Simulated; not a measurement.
Isolated molecules relaxed with PBE0-D4/def2-TZVP; ΔE leaves out vibrations. CCSD(T)/CBS is the MP2 limit (def2-TZVPP, def2-QZVPP) plus CCSD(T) − MP2 in def2-TZVPP, frozen cores. This one scheme is used for every species. DFT in def2-TZVPP. B3LYP here is the variant with VWN-RPA as its local correlation; programs differ in this. One conformer a species, not always the lowest.

Consider the formal exchange of groups at a C–F bond: `FCS` + `O=CO` → `O=C(O)CS` + H–F.

CCSD(T)/CBS gives -16.6 kcal/mol.

Another level gave -12.8 kcal/mol. Which?
A. B3LYP-D4/def2-TZVPP
B. revPBE/def2-TZVPP
C. MP2/def2-TZVPP
D. r2SCANh-D4/def2-TZVPP

A. B3LYP-D4 -12.8, MP2/def2-TZVPP -17.8, r2SCANh-D4 -13.9, revPBE -10.3 kcal/mol.

Largest T1 diagnostic among the species: 0.016.

From PBE to PBE0 (25 % exact exchange), in def2-TZVPP and without D4, ΔE moves by −2.0 kcal/mol. The D4 term adds −2.3 kcal/mol with B3LYP and −1.2 kcal/mol with PBE0; it sums over pairs of atoms, weighted by their polarisabilities, and B3LYP, whose exchange is more repulsive, gets the larger term.

CCSD(T)/CBS has its own doubt, a few kJ/mol and more with outer-core shells, so smaller differences from it don't rank the levels.

Wall-clock times of runs on species here (2 to 9 atoms): PBE0-D4/def2-TZVPP single point (4 runs), 0.15 to 3.8 s each; CCSD(T)/def2-QZVPP single point (2 runs), 0.75 s to 8 min each. They ran on 2 threads of various AMD EPYC and Arm Neoverse processors (where recorded). Some hosts were shared with other jobs. The program was a development build.
